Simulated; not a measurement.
Cs2SnI6 (Fm-3m, No. 225)

All values below come from LDA (PAW).

Settings: plane-wave cutoff 520 eV, 6×6×6 k mesh, Fermi–Dirac smearing 0.01 eV, scalar-relativistic PAW data made under PBE.

Cell (relaxed at this level):

```xyz
9
Lattice="0.0000 5.6422 5.6422 5.6422 0.0000 5.6422 5.6422 5.6422 0.0000" Properties=species:S:1:pos:R:3 pbc="T T T"
I      2.8460     5.6422     5.6422
I      5.6422     2.8460     5.6422
I      8.4384     5.6422     5.6422
I      5.6422     8.4384     5.6422
I      5.6422     5.6422     2.8460
I      5.6422     5.6422     8.4384
Cs     2.8211     2.8211     2.8211
Cs     8.4633     8.4633     8.4633
Sn     0.0000     0.0000     0.0000
```

band gap: zero (no gap)

Note: the volume lies 9 % below that of the published cell.

Spin–orbit coupling is not included; it can open a gap where bands touch, and shift volumes and moduli.

Computed values are for the static lattice.

It cost about 6 core-minutes (a rough figure) of CPU time.
